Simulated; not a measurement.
C2H4O2S can be A, `O=S1(=O)CC1`, or B, `O=C(S)CO`.

Gas-phase electronic energies from the program, PBE0-D4/def2-TZVP geometries. CCSD(T)/CBS adds triple-zeta CCSD(T) − MP2 to the extrapolated MP2 energy (def2 sets, frozen cores). This one scheme is used for every species. DFT in def2-TZVPP. B3LYP here is the variant with VWN-RPA as its local correlation; programs differ in this. One conformer a species, not always the lowest.

A:

```xyz
9

O    -0.033    2.096    0.293
S    -0.430    0.859   -0.313
O    -1.420    0.804   -1.349
C    -0.341   -0.534    0.709
C     0.791   -0.364   -0.382
H    -0.042   -0.378    1.738
H    -1.060   -1.326    0.535
H     0.759   -1.053   -1.218
H     1.776   -0.105   -0.014
```

B:

```xyz
9

O    -1.0467    0.7466    0.8662
C    -0.4190   -0.1439    0.3585
S    -0.7136   -1.8641    0.6623
C     0.7103    0.1389   -0.6063
O     0.8547    1.5035   -0.8185
H    -1.7147   -1.6300    1.5258
H     1.6276   -0.3008   -0.1893
H     0.5005   -0.3876   -1.5473
H     0.2009    1.9374   -0.2515
```

**Question.** Which is lower in electronic energy at CCSD(T)/CBS, and by how much? (Estimate.)

**Answer.** The program gave: B, by 41.0 kcal/mol.

**Question.** Give E(B) − E(A) in kcal/mol with MP2/def2-TZVPP, PBE-D4, HF/def2-TZVPP, r2SCAN-D4, B3LYP-D4, B2PLYP, LDA (SPW92). (Estimate.)

**Answer.** The program gave: MP2/def2-TZVPP -38.7, PBE-D4 -39.0, HF/def2-TZVPP -53.8, r2SCAN-D4 -37.5, B3LYP-D4 -45.7, B2PLYP -43.7, LDA (SPW92) -36.3. None reverses the order clearly.

**Question.** Does the order hold for the free energy at 298.15 K (harmonic terms from PBE0-D4)? (An estimate is asked.)

**Answer.** The program gave: Yes: G(B) − G(A) = -44.2 kcal/mol, for one conformer each.

Largest T1 diagnostic: 0.016.

At CCSD(T), def2-SVP lies −46.4 kcal/mol from the extrapolated value and def2-TZVPP −4.5 kcal/mol. Leaving LDA and LC-ωPBE aside and taking each functional with its dispersion term where it has one, the values, not all of them listed here, spread over 9.3 kcal/mol, from BHLYP-D4 to r2SCAN-D4. LDA lies +3.1 kcal/mol from PBE without D4.

Wall-clock times of runs on species here (9 atoms): LC-wPBE/def2-TZVPP single point (2 runs), 2.4 to 2.9 s each on 2 threads; BHLYP-D4/def2-TZVPP single point (2 runs), 3 to 3.4 s each on 2 threads; r2SCAN-D4/def2-TZVPP single point (2 runs), 4.4 to 5.5 s each on 2 threads; PBE0-D4/def2-TZVP vibrational analysis (2 runs), 52 s to 2.4 min each on 2 threads, plus one NVIDIA H100 GPU for one of the runs. They ran on AMD EPYC 7R13 or Arm Neoverse V2. The hosts and some GPUs were shared, and the program was a development build.
